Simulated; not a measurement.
Molecular dynamics of H6Si2

Input file:

```yaml
crystal:
  periodic: [false, false, false]
  atoms:
    - { symbol: Si, position_ang: [0.338951, -0.009212, -0.040449] }
    - { symbol: Si, position_ang: [1.041609, 0.01083, 2.213795] }
    - { symbol: H, position_ang: [0.135603, -0.8469, 3.047477] }
    - { symbol: H, position_ang: [2.438985, -0.520198, 2.327066] }
    - { symbol: H, position_ang: [1.012616, 1.406637, 2.761819] }
    - { symbol: H, position_ang: [1.442338, -0.510313, -0.926892] }
    - { symbol: H, position_ang: [-0.036627, 1.374238, -0.481249] }
    - { symbol: H, position_ang: [-0.851272, -0.905082, -0.207667] }
basis:
  gaussian: { orbitals: cc-pVDZ }
hamiltonian:
  xc: pbe0
  dispersion: d4
md:
  timestep: 0.5
  n_steps: 200
  ensemble: nve
  temperature: 300.0
  initial_velocities: maxwell_boltzmann
  seed: 7067
```

Launched with:

```bash
$ dft run input.yaml --threads 1 --pin off --max-ram 2048MiB --backend cpu --events-out ev --progress --plain --runs-dir out
```

It starts at the highest image of a converged band, a first-order saddle point between two minima.

Output, in part (one step line in 3, the closing report, with atoms numbered from 0):

```
md step     0: t =     0.00 fs  T =   300.0 K  F+E_penalty+E_count = -15845.63773988 eV  E_kin = 0.232668 eV  conserved = -15845.40507188 eV  (19 SCF iters)
md step     3: t =     1.50 fs  T =   273.2 K  F+E_penalty+E_count = -15845.61681192 eV  E_kin = 0.211897 eV  conserved = -15845.40491500 eV  (19 SCF iters)
md step     6: t =     3.00 fs  T =   213.9 K  F+E_penalty+E_count = -15845.57052232 eV  E_kin = 0.165854 eV  conserved = -15845.40466814 eV  (19 SCF iters)
md step     9: t =     4.50 fs  T =   163.4 K  F+E_penalty+E_count = -15845.53129720 eV  E_kin = 0.126717 eV  conserved = -15845.40458016 eV  (19 SCF iters)
md step    12: t =     6.00 fs  T =   137.6 K  F+E_penalty+E_count = -15845.51138296 eV  E_kin = 0.106691 eV  conserved = -15845.40469203 eV  (19 SCF iters)
md step    15: t =     7.50 fs  T =   118.8 K  F+E_penalty+E_count = -15845.49698200 eV  E_kin = 0.092160 eV  conserved = -15845.40482185 eV  (19 SCF iters)
md step    18: t =     9.00 fs  T =    87.8 K  F+E_penalty+E_count = -15845.47279613 eV  E_kin = 0.068059 eV  conserved = -15845.40473688 eV  (19 SCF iters)
md step    21: t =    10.50 fs  T =    60.2 K  F+E_penalty+E_count = -15845.45118785 eV  E_kin = 0.046697 eV  conserved = -15845.40449055 eV  (19 SCF iters)
md step    24: t =    12.00 fs  T =    75.4 K  F+E_penalty+E_count = -15845.46292547 eV  E_kin = 0.058456 eV  conserved = -15845.40446940 eV  (19 SCF iters)
md step    27: t =    13.50 fs  T =   135.6 K  F+E_penalty+E_count = -15845.50991370 eV  E_kin = 0.105155 eV  conserved = -15845.40475860 eV  (19 SCF iters)
md step    30: t =    15.00 fs  T =   194.1 K  F+E_penalty+E_count = -15845.55548277 eV  E_kin = 0.150518 eV  conserved = -15845.40496449 eV  (19 SCF iters)
md step    33: t =    16.50 fs  T =   215.2 K  F+E_penalty+E_count = -15845.57181758 eV  E_kin = 0.166932 eV  conserved = -15845.40488541 eV  (19 SCF iters)
md step    36: t =    18.00 fs  T =   209.6 K  F+E_penalty+E_count = -15845.56724228 eV  E_kin = 0.162534 eV  conserved = -15845.40470795 eV  (18 SCF iters)
md step    39: t =    19.50 fs  T =   205.9 K  F+E_penalty+E_count = -15845.56435986 eV  E_kin = 0.159697 eV  conserved = -15845.40466269 eV  (19 SCF iters)
md step    42: t =    21.00 fs  T =   212.2 K  F+E_penalty+E_count = -15845.56934934 eV  E_kin = 0.164560 eV  conserved = -15845.40478932 eV  (19 SCF iters)
md step    45: t =    22.50 fs  T =   207.9 K  F+E_penalty+E_count = -15845.56615383 eV  E_kin = 0.161231 eV  conserved = -15845.40492241 eV  (19 SCF iters)
md step    48: t =    24.00 fs  T =   172.8 K  F+E_penalty+E_count = -15845.53886815 eV  E_kin = 0.134030 eV  conserved = -15845.40483799 eV  (19 SCF iters)
md step    51: t =    25.50 fs  T =   123.0 K  F+E_penalty+E_count = -15845.49998798 eV  E_kin = 0.095423 eV  conserved = -15845.40456544 eV  (19 SCF iters)
md step    54: t =    27.00 fs  T =   102.8 K  F+E_penalty+E_count = -15845.48423773 eV  E_kin = 0.079766 eV  conserved = -15845.40447205 eV  (19 SCF iters)
md step    57: t =    28.50 fs  T =   127.1 K  F+E_penalty+E_count = -15845.50324835 eV  E_kin = 0.098562 eV  conserved = -15845.40468604 eV  (19 SCF iters)
md step    60: t =    30.00 fs  T =   162.1 K  F+E_penalty+E_count = -15845.53056166 eV  E_kin = 0.125704 eV  conserved = -15845.40485720 eV  (19 SCF iters)
md step    63: t =    31.50 fs  T =   178.6 K  F+E_penalty+E_count = -15845.54333447 eV  E_kin = 0.138553 eV  conserved = -15845.40478104 eV  (20 SCF iters)
md step    66: t =    33.00 fs  T =   186.7 K  F+E_penalty+E_count = -15845.54939212 eV  E_kin = 0.144759 eV  conserved = -15845.40463312 eV  (19 SCF iters)
md step    69: t =    34.50 fs  T =   209.4 K  F+E_penalty+E_count = -15845.56701769 eV  E_kin = 0.162386 eV  conserved = -15845.40463209 eV  (19 SCF iters)
md step    72: t =    36.00 fs  T =   246.8 K  F+E_penalty+E_count = -15845.59618361 eV  E_kin = 0.191382 eV  conserved = -15845.40480185 eV  (19 SCF iters)
md step    75: t =    37.50 fs  T =   270.5 K  F+E_penalty+E_count = -15845.61479981 eV  E_kin = 0.209825 eV  conserved = -15845.40497480 eV  (19 SCF iters)
md step    78: t =    39.00 fs  T =   253.3 K  F+E_penalty+E_count = -15845.60137807 eV  E_kin = 0.196448 eV  conserved = -15845.40493034 eV  (19 SCF iters)
md step    81: t =    40.50 fs  T =   204.5 K  F+E_penalty+E_count = -15845.56329237 eV  E_kin = 0.158623 eV  conserved = -15845.40466912 eV  (19 SCF iters)
md step    84: t =    42.00 fs  T =   167.0 K  F+E_penalty+E_count = -15845.53402128 eV  E_kin = 0.129483 eV  conserved = -15845.40453851 eV  (20 SCF iters)
md step    87: t =    43.50 fs  T =   161.5 K  F+E_penalty+E_count = -15845.52999311 eV  E_kin = 0.125286 eV  conserved = -15845.40470756 eV  (19 SCF iters)
md step    90: t =    45.00 fs  T =   162.7 K  F+E_penalty+E_count = -15845.53103845 eV  E_kin = 0.126190 eV  conserved = -15845.40484880 eV  (19 SCF iters)
md step    93: t =    46.50 fs  T =   147.8 K  F+E_penalty+E_count = -15845.51937624 eV  E_kin = 0.114644 eV  conserved = -15845.40473244 eV  (19 SCF iters)
md step    96: t =    48.00 fs  T =   134.7 K  F+E_penalty+E_count = -15845.50902769 eV  E_kin = 0.104488 eV  conserved = -15845.40453922 eV  (19 SCF iters)
md step    99: t =    49.50 fs  T =   155.0 K  F+E_penalty+E_count = -15845.52473395 eV  E_kin = 0.120213 eV  conserved = -15845.40452105 eV  (19 SCF iters)
md step   102: t =    51.00 fs  T =   211.7 K  F+E_penalty+E_count = -15845.56890284 eV  E_kin = 0.164187 eV  conserved = -15845.40471545 eV  (19 SCF iters)
md step   105: t =    52.50 fs  T =   271.9 K  F+E_penalty+E_count = -15845.61581516 eV  E_kin = 0.210869 eV  conserved = -15845.40494597 eV  (19 SCF iters)
md step   108: t =    54.00 fs  T =   297.1 K  F+E_penalty+E_count = -15845.63537483 eV  E_kin = 0.230401 eV  conserved = -15845.40497388 eV  (21 SCF iters)
md step   111: t =    55.50 fs  T =   283.2 K  F+E_penalty+E_count = -15845.62437905 eV  E_kin = 0.219617 eV  conserved = -15845.40476243 eV  (19 SCF iters)
md step   114: t =    57.00 fs  T =   263.6 K  F+E_penalty+E_count = -15845.60908561 eV  E_kin = 0.204453 eV  conserved = -15845.40463252 eV  (18 SCF iters)
md step   117: t =    58.50 fs  T =   258.4 K  F+E_penalty+E_count = -15845.60520195 eV  E_kin = 0.200412 eV  conserved = -15845.40478994 eV  (19 SCF iters)
md step   120: t =    60.00 fs  T =   243.8 K  F+E_penalty+E_count = -15845.59400999 eV  E_kin = 0.189076 eV  conserved = -15845.40493352 eV  (21 SCF iters)
md step   123: t =    61.50 fs  T =   197.4 K  F+E_penalty+E_count = -15845.55792634 eV  E_kin = 0.153125 eV  conserved = -15845.40480173 eV  (19 SCF iters)
md step   126: t =    63.00 fs  T =   140.2 K  F+E_penalty+E_count = -15845.51332257 eV  E_kin = 0.108765 eV  conserved = -15845.40455744 eV  (19 SCF iters)
md step   129: t =    64.50 fs  T =   112.6 K  F+E_penalty+E_count = -15845.49182384 eV  E_kin = 0.087351 eV  conserved = -15845.40447282 eV  (19 SCF iters)
md step   132: t =    66.00 fs  T =   129.3 K  F+E_penalty+E_count = -15845.50492891 eV  E_kin = 0.100318 eV  conserved = -15845.40461126 eV  (19 SCF iters)
md step   135: t =    67.50 fs  T =   167.4 K  F+E_penalty+E_count = -15845.53463750 eV  E_kin = 0.129821 eV  conserved = -15845.40481684 eV  (19 SCF iters)
md step   138: t =    69.00 fs  T =   192.8 K  F+E_penalty+E_count = -15845.55438583 eV  E_kin = 0.149525 eV  conserved = -15845.40486057 eV  (19 SCF iters)
md step   141: t =    70.50 fs  T =   199.3 K  F+E_penalty+E_count = -15845.55923513 eV  E_kin = 0.154549 eV  conserved = -15845.40468576 eV  (19 SCF iters)
md step   144: t =    72.00 fs  T =   214.6 K  F+E_penalty+E_count = -15845.57100689 eV  E_kin = 0.166425 eV  conserved = -15845.40458226 eV  (19 SCF iters)
md step   147: t =    73.50 fs  T =   253.8 K  F+E_penalty+E_count = -15845.60158619 eV  E_kin = 0.196812 eV  conserved = -15845.40477391 eV  (19 SCF iters)
md step   150: t =    75.00 fs  T =   286.1 K  F+E_penalty+E_count = -15845.62689615 eV  E_kin = 0.221911 eV  conserved = -15845.40498504 eV  (20 SCF iters)
md step   153: t =    76.50 fs  T =   277.2 K  F+E_penalty+E_count = -15845.61993302 eV  E_kin = 0.215016 eV  conserved = -15845.40491751 eV  (19 SCF iters)
md step   156: t =    78.00 fs  T =   236.6 K  F+E_penalty+E_count = -15845.58821522 eV  E_kin = 0.183529 eV  conserved = -15845.40468643 eV  (19 SCF iters)
md step   159: t =    79.50 fs  T =   202.2 K  F+E_penalty+E_count = -15845.56135189 eV  E_kin = 0.156792 eV  conserved = -15845.40456026 eV  (19 SCF iters)
md step   162: t =    81.00 fs  T =   195.6 K  F+E_penalty+E_count = -15845.55637323 eV  E_kin = 0.151736 eV  conserved = -15845.40463702 eV  (19 SCF iters)
md step   165: t =    82.50 fs  T =   204.9 K  F+E_penalty+E_count = -15845.56369049 eV  E_kin = 0.158889 eV  conserved = -15845.40480147 eV  (19 SCF iters)
md step   168: t =    84.00 fs  T =   203.2 K  F+E_penalty+E_count = -15845.56245117 eV  E_kin = 0.157613 eV  conserved = -15845.40483822 eV  (20 SCF iters)
md step   171: t =    85.50 fs  T =   186.1 K  F+E_penalty+E_count = -15845.54896906 eV  E_kin = 0.144308 eV  conserved = -15845.40466115 eV  (19 SCF iters)
md step   174: t =    87.00 fs  T =   181.9 K  F+E_penalty+E_count = -15845.54558417 eV  E_kin = 0.141051 eV  conserved = -15845.40453320 eV  (19 SCF iters)
md step   177: t =    88.50 fs  T =   209.4 K  F+E_penalty+E_count = -15845.56712226 eV  E_kin = 0.162410 eV  conserved = -15845.40471179 eV  (19 SCF iters)
md step   180: t =    90.00 fs  T =   240.1 K  F+E_penalty+E_count = -15845.59114151 eV  E_kin = 0.186193 eV  conserved = -15845.40494809 eV  (19 SCF iters)
md step   183: t =    91.50 fs  T =   235.6 K  F+E_penalty+E_count = -15845.58766769 eV  E_kin = 0.182753 eV  conserved = -15845.40491502 eV  (19 SCF iters)
md step   186: t =    93.00 fs  T =   199.9 K  F+E_penalty+E_count = -15845.55974307 eV  E_kin = 0.155040 eV  conserved = -15845.40470307 eV  (19 SCF iters)
md step   189: t =    94.50 fs  T =   167.2 K  F+E_penalty+E_count = -15845.53423793 eV  E_kin = 0.129655 eV  conserved = -15845.40458292 eV  (19 SCF iters)
md step   192: t =    96.00 fs  T =   158.1 K  F+E_penalty+E_count = -15845.52727743 eV  E_kin = 0.122620 eV  conserved = -15845.40465779 eV  (19 SCF iters)
md step   195: t =    97.50 fs  T =   160.8 K  F+E_penalty+E_count = -15845.52956127 eV  E_kin = 0.124748 eV  conserved = -15845.40481340 eV  (19 SCF iters)
md step   198: t =    99.00 fs  T =   150.5 K  F+E_penalty+E_count = -15845.52156909 eV  E_kin = 0.116735 eV  conserved = -15845.40483438 eV  (19 SCF iters)
md step   200: t =   100.00 fs  T =   133.9 K  F+E_penalty+E_count = -15845.50859485 eV  E_kin = 0.103880 eV  conserved = -15845.40471500 eV  (20 SCF iters)
Total energy: -15845.50862316 eV, -582.3117014298 hartree
Atom 0 at     0.352259    -0.013621    -0.038081 Å, force    -0.516057     0.133912     0.483303 eV/Å
Atom 1 at     1.027731     0.015438     2.214169 Å, force     0.471728     0.378919    -0.871620 eV/Å
Atom 2 at    -0.077613     0.241010     3.159979 Å, force    -0.298687    -0.009402     0.329850 eV/Å
Atom 3 at     1.652199    -1.316350     2.355304 Å, force     0.296676    -0.273688     0.465723 eV/Å
Atom 4 at     2.047292     1.139851     2.304604 Å, force    -0.184117    -0.332998     0.200269 eV/Å
Atom 5 at     1.480964     0.611882    -0.811437 Å, force    -0.287365    -0.032601    -0.178470 eV/Å
Atom 6 at    -0.971676     0.719098    -0.066003 Å, force     0.314666     0.151582    -0.353895 eV/Å
Atom 7 at     0.026370    -1.402662    -0.498294 Å, force     0.203157    -0.015724    -0.075160 eV/Å
Dipole moment:     0.009363     0.001449     0.019755 e Å
```

All steps were run. The conserved energy stayed within 0.081 meV per atom of its start (net change 0.045 meV per atom), so the integration is sound. A run of 0.1 ps of so small a system gives no equilibrium averages. The orbitals stay closed-shell, which can raise the energy where a bond breaks towards radicals; this wasn't checked here.

The same pairs are bonded in the first frame and the last. Pairs count as bonded within 1.25 times the sum of covalent radii (0.12 Å more for H–H).

Last frame:

```xyz
8
Properties=species:S:1:pos:R:3
Si 0.352 -0.014 -0.038
Si 1.028 0.015 2.214
H -0.078 0.241 3.160
H 1.652 -1.316 2.355
H 2.047 1.140 2.305
H 1.481 0.612 -0.811
H -0.972 0.719 -0.066
H 0.026 -1.403 -0.498
```

Run time: 4.6 min on 1 thread of Intel(R) Xeon(R) Platinum 8488C (Sapphire Rapids), with other jobs on the host, peak memory 0.14 GiB.
